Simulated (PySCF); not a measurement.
The group X on SiF3-X is varied. Gas-phase values, no solvent. Strings in code marks are SMILES.

Calculation: PBE-D3(BJ)/def2-TZVP (PySCF). 

A: X = fluoro (`F[Si](F)(F)F`)
B: X = germyl (`F[Si](F)(F)[GeH3]`)
C: X = silyl (`[SiH3][Si](F)(F)F`)
D: X = hydroxy
E: X = selanyl (`F[Si](F)(F)[SeH]`)
F: X = bromo (`[Si](F)(F)(Br)F`)

A design calls for the lowest HOMO–LUMO gap in this set. Which member fits?

E (5.31 eV); next is C (6.88 eV).
